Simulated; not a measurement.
We consider antifluorite Mg2Si, described by r²SCAN+rVV10 (plane waves, PAW).

Numerical settings: plane-wave cutoff 600 eV, 10×10×10 k mesh, finite displacements, scalar-relativistic PAW data made under PBE.

Computed at the level's own relaxed cell.

Harmonic phonon frequencies (cm⁻¹; i marks an imaginary mode; at Γ without the LO shift):

```
q point                          frequencies
-------  -----------------------------------
Γ              0 0 0 266 266 266 288 288 288
X        160 165 165 185 185 288 308 308 345
L        125 125 214 230 230 292 293 293 300
```

No imaginary mode appears at these points.
